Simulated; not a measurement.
in.yaml

```yaml
crystal:
  periodic: [false, false, false]
  atoms:
    - {symbol: Si, position_ang: [0.000000, 0.000000, 0.693477]}
    - {symbol: N, position_ang: [0.000000, -0.773207, -0.773173]}
    - {symbol: N, position_ang: [0.000000, 0.773207, -0.773173]}
    - {symbol: H, position_ang: [0.000000, 0.000000, 2.165363]}
basis:
  gaussian: {orbitals: 6-31G}
total_charge: 1
correlation: {method: fic_mrcisd_q_relaxed, electrons: outside_noble_gas, active_space: {window: {electrons: 6, orbitals: 5}}}
scf: {lower_state_search: off}
```

```sh
$ dft run in.yaml --threads 1 --pin off --events-out ev --progress --plain --max-ram 2393MiB
```

Output:

```
these checks for a lower state are left out or cut short: stability, starts, cluster_reference, orbital_swaps, neighbouring_geometries, increment
437 factors; integrals over basis functions are off by at most 1.7e-4 eV
mean field evaluation 1: about -10819.9805 eV, gradient 3.1e1 eV
mean field evaluation 2: about -10819.9841 eV, gradient 3.1e1 eV
mean field evaluation 4: about -10823.2060 eV, gradient 1.8e0 eV
mean field evaluation 8: about -10823.2381 eV, gradient 6.0e-4 eV
mean field -10823.23807271 eV, -397.7466629178 hartree, gradient 2.7e-6 eV, S^2 0.000000; 0 other end points of the search recorded, 0 dependent functions left out
reference -10823.23807271 eV, -397.7466629178 hartree; 14, 14 occupied and 19, 19 virtual orbitals, 437 factors
state -10826.41682203 eV, -397.8634798007 hartree
contracted CI cycle   1: correlation -0.00000000 eV, -0.0000000000 hartree, residual 1.84e1 eV
contracted CI cycle   2: correlation -4.88545718 eV, -0.1795372400 hartree, residual 3.99e0 eV
contracted CI cycle   3: correlation -5.15682433 eV, -0.1895097986 hartree, residual 1.55e0 eV
contracted CI cycle   4: correlation -5.19193078 eV, -0.1907999368 hartree, residual 8.13e-1 eV
contracted CI cycle   5: correlation -5.20119732 eV, -0.1911404759 hartree, residual 3.65e-1 eV
contracted CI cycle   6: correlation -5.20349753 eV, -0.1912250072 hartree, residual 1.58e-1 eV
contracted CI cycle   7: correlation -5.20397389 eV, -0.1912425130 hartree, residual 8.03e-2 eV
contracted CI cycle   8: correlation -5.20410345 eV, -0.1912472743 hartree, residual 4.29e-2 eV
contracted CI cycle   9: correlation -5.20414512 eV, -0.1912488056 hartree, residual 2.51e-2 eV
contracted CI cycle  10: correlation -5.20415795 eV, -0.1912492772 hartree, residual 1.45e-2 eV
contracted CI cycle  11: correlation -5.20416212 eV, -0.1912494306 hartree, residual 8.71e-3 eV
contracted CI cycle  12: correlation -5.20416342 eV, -0.1912494781 hartree, residual 5.77e-3 eV
contracted CI cycle  13: correlation -5.20416399 eV, -0.1912494990 hartree, residual 2.73e-3 eV
contracted CI cycle  14: correlation -5.20416413 eV, -0.1912495042 hartree, residual 1.21e-3 eV
state -10826.41682203 eV, -397.8634798007 hartree; corrected -10832.14841760 eV, -398.0741120530 hartree
Total energy: -10832.14841760 eV, -398.0741120530 hartree
Checks for a lower state left out: stability, starts, cluster_reference, orbital_swaps, neighbouring_geometries, increment
```

Natural occupations: 1.9891 1.9239 1.8871 0.1219 0.0779.

Ran on 1 thread of Arm Neoverse V1, shared host: 1.7 s wall, 0.09 GiB peak host memory.
